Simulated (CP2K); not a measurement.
**MNDOD run of C3H3NS (SMILES N#CCC=S)**

Aim: the vertical ionisation energy of C3H3NS at MNDOD, from 2 runs. 

The results are computed with CP2K 2026.2.

1 further run of the same task is left out (set aside as unsound or not needed).

**1. Starting point**

C3H3NS has 8 atoms, charge 0, and is taken as a singlet. As SMILES, `N#CCC=S`. The coordinates come from a GFN2-xTB relaxation. This is one conformer, not always the lowest.

Bond lengths: N1–C2 1.142 Å, C2–C3 1.441 Å, C3–C4 1.497 Å, C4–S5 1.612 Å, C3–H6 1.097 Å, C3–H7 1.096 Å, C4–H8 1.086 Å. Angles: N1–C2–C3 178.8°, C2–C3–C4 112.4°, C3–C4–S5 123.1°, C2–C3–H6 109.1°, C2–C3–H7 109.3°, C4–C3–H6 109.5°, C4–C3–H7 109.7°, C3–C4–H8 116.8°, S5–C4–H8 120.1°, H6–C3–H7 106.6°.

**2. The energy at MNDOD**

The input, calc.inp:

```
&GLOBAL
  PROJECT_NAME calc
  RUN_TYPE ENERGY
  PRINT_LEVEL MEDIUM
&END
&FORCE_EVAL
  METHOD QS
  &DFT
    &QS
      METHOD MNDOD
      EPS_DEFAULT 1.0E-10
      &SE
        &COULOMB
          CUTOFF [angstrom] 50
          RC_RANGE [angstrom] 0
        &END
        &EXCHANGE
          CUTOFF [angstrom] 50
          RC_RANGE [angstrom] 0
        &END
      &END
    &END
    &POISSON
      PERIODIC NONE
      POISSON_SOLVER ANALYTIC
    &END
    &SCF
      SCF_GUESS ATOMIC
      EPS_SCF 1.0E-06
      MAX_SCF 150
      ADDED_MOS 4
      &DIAGONALIZATION
        ALGORITHM STANDARD
      &END
      &MIXING
        METHOD DIRECT_P_MIXING
        ALPHA 0.4
      &END
    &END
    &PRINT
      &MOMENTS
        PERIODIC F
        REFERENCE COM
        MAX_MOMENT 1
      &END
      &MO ON
        ENERGIES T
        OCCUPATION_NUMBERS T
        NDIGITS 6
        &EACH
          QS_SCF 0
        &END
        ADD_LAST NUMERIC
      &END
      &HIRSHFELD OFF
      &END
    &END
  &END
  &SUBSYS
    &CELL
      ABC 18.4 19.6 19.5
      PERIODIC NONE
    &END
    &COORD
      N     -0.160460    -1.990440     1.575260
      C      0.066690    -1.006100     1.042270
      C      0.335160     0.227250     0.346470
      C     -0.396660     0.318820    -0.956120
      S     -0.319960     1.608440    -1.920380
      H      1.413980     0.309940     0.167290
      H      0.057540     1.072220     0.987230
      H     -0.996300    -0.540140    -1.242010
    &END
    &TOPOLOGY
      &CENTER_COORDINATES
      &END
    &END
  &END
&END
```

Command:

```sh
$ OMP_NUM_THREADS=1 cp2k.psmp -i calc.inp -o calc.out
```

Output:

```text
CP2K| version string:                                       CP2K version 2026.2
[...]
 GLOBAL| Method name                                                        CP2K
[...]
 GLOBAL| Run type                                                         ENERGY
[...]
                             - Atoms:                                          8
[...]
                             - Spherical basis functions:                     28
[...]
 Number of electrons:                                                         26
[...]
     1 P_Mix/Diag. 0.40E+00    0.0     0.83422739       -23.0633742747 -2.31E+01
[...]
    24 DIIS/Diag.  0.11E-06    0.0     0.00000068       -30.1197113034  3.91E-13
  *** SCF run converged in    24 steps ***
  Core-core repulsion energy [eV]:                           1618.80530357237808
  Core Hamiltonian energy [eV]:                             -1294.08778393431157
  Two-electron integral energy [eV]:                        -2288.63309112740308
  Electronic energy [eV]:                                   -2438.40432949801334
  Total energy [eV]:                                         -819.59902592563492
  Atomic reference energy [eV]:                               822.25460933340958
  Heat of formation [kcal/mol]:                                61.23921304855635
[...]
 SE_DIPOLE| Moment [Debye]         -0.48939799      -1.06702780       0.27205371
 SE_DIPOLE| Derivative [a.u.]       0.00000000       0.00000000       0.00000000
 ENERGY| Total FORCE_EVAL ( QS ) energy [hartree]            -30.119711303405879
[...]
```

It took 0.89 s on 1 thread of AMD EPYC 9R45 (Zen 5), shared host; peak memory 0.18 GiB.

**3. The doublet cation at the same level**

The input, gas.inp:

```
&GLOBAL
 PROJECT gas
 RUN_TYPE ENERGY
 PRINT_LEVEL MEDIUM
&END GLOBAL

&FORCE_EVAL
 METHOD QS
 &DFT
  CHARGE 1
  MULTIPLICITY 2
  SPIN_POLARIZED T
  &QS
   METHOD MNDOD
   EPS_DEFAULT 1.0E-10
   &SE
    &COULOMB
     CUTOFF [angstrom] 50
     RC_RANGE [angstrom] 0
    &END COULOMB
    &EXCHANGE
     CUTOFF [angstrom] 50
     RC_RANGE [angstrom] 0
    &END EXCHANGE
   &END SE
  &END QS
  ! cluster boundary conditions
  &POISSON
   PERIODIC NONE
   POISSON_SOLVER ANALYTIC
  &END POISSON
  &SCF
   SCF_GUESS ATOMIC
   EPS_SCF 1.0E-06
   MAX_SCF 150
   ADDED_MOS 2
   &DIAGONALIZATION
    ALGORITHM STANDARD
   &END DIAGONALIZATION
   &MIXING
    METHOD DIRECT_P_MIXING
    ALPHA 0.4
   &END MIXING
  &END SCF
  ! extra output
  &PRINT
   &MOMENTS
    PERIODIC F
    REFERENCE COM
    MAX_MOMENT 1
   &END MOMENTS
   &MO ON
    ENERGIES T
    OCCUPATION_NUMBERS T
    NDIGITS 6
    &EACH
     QS_SCF 0
    &END EACH
    ADD_LAST NUMERIC
   &END MO
   &HIRSHFELD OFF
   &END HIRSHFELD
  &END PRINT
 &END DFT
 &SUBSYS
  &CELL
   ABC [angstrom] 18.4 19.6 19.5
   PERIODIC NONE
  &END CELL
  &COORD
   N     -0.160460    -1.990440     1.575260
   C      0.066690    -1.006100     1.042270
   C      0.335160     0.227250     0.346470
   C     -0.396660     0.318820    -0.956120
   S     -0.319960     1.608440    -1.920380
   H      1.413980     0.309940     0.167290
   H      0.057540     1.072220     0.987230
   H     -0.996300    -0.540140    -1.242010
  &END COORD
  &TOPOLOGY
   &CENTER_COORDINATES
   &END CENTER_COORDINATES
  &END TOPOLOGY
 &END SUBSYS
&END FORCE_EVAL
```

Command:

```sh
$ OMP_NUM_THREADS=1 cp2k.psmp gas.inp > gas.out
```

Output:

```text
CP2K| version string:                                       CP2K version 2026.2
[...]
 GLOBAL| Method name                                                        CP2K
[...]
 GLOBAL| Run type                                                         ENERGY
[...]
                             - Atoms:                                          8
[...]
                             - Spherical basis functions:                     28
[...]
 Number of electrons:                                                         13
[...]
     1 P_Mix/Diag. 0.40E+00    0.0     0.43351681       -22.8226767282 -2.28E+01
[...]
    30 DIIS/Diag.  0.38E-06    0.0     0.00000090       -29.7992354559  4.00E-12
  *** SCF run converged in    30 steps ***
  Core-core repulsion energy [eV]:                           1618.80530357237808
  Core Hamiltonian energy [eV]:                             -1249.82956400514672
  Two-electron integral energy [eV]:                        -2359.70834837809934
  Electronic energy [eV]:                                   -2429.68373819419639
  Total energy [eV]:                                         -810.87843462181831
  Atomic reference energy [eV]:                               822.25460933340958
  Heat of formation [kcal/mol]:                               262.34084186590729
[...]
 SE_DIPOLE| Moment [Debye]          0.33491554      -5.80798997       5.84144907
 SE_DIPOLE| Derivative [a.u.]       0.00000000       0.00000000       0.00000000
 ENERGY| Total FORCE_EVAL ( QS ) energy [hartree]            -29.799235455878723
[...]
```

It took 0.93 s on 1 thread of AMD EPYC 9R45 (Zen 5), shared host; peak memory 0.19 GiB.

**4. Outcome**

At MNDOD:

| quantity | value |
| --- | --- |
| singlet C3H3NS: total energy | -30.11971 Eh |
| singlet C3H3NS: dipole moment | 1.21 D |
| singlet C3H3NS: HOMO energy | -9.11 eV |
| singlet C3H3NS: LUMO energy | -1.13 eV |
| singlet C3H3NS: HOMO–LUMO gap | 7.99 eV |
| singlet C3H3NS: heat of formation | 61.2 kcal/mol |
| doublet cation: total energy | -29.79924 Eh |
| doublet cation: HOMO energy (highest over α and β) | -16.80 eV |
| doublet cation: LUMO energy (lowest over α and β) | -8.37 eV |
| doublet cation: heat of formation | 262.3 kcal/mol |
| vertical ionisation energy (to the doublet cation) | 8.721 eV |

**Reading.** Removing an electron at fixed nuclei costs 8.72 eV (841 kJ/mol).
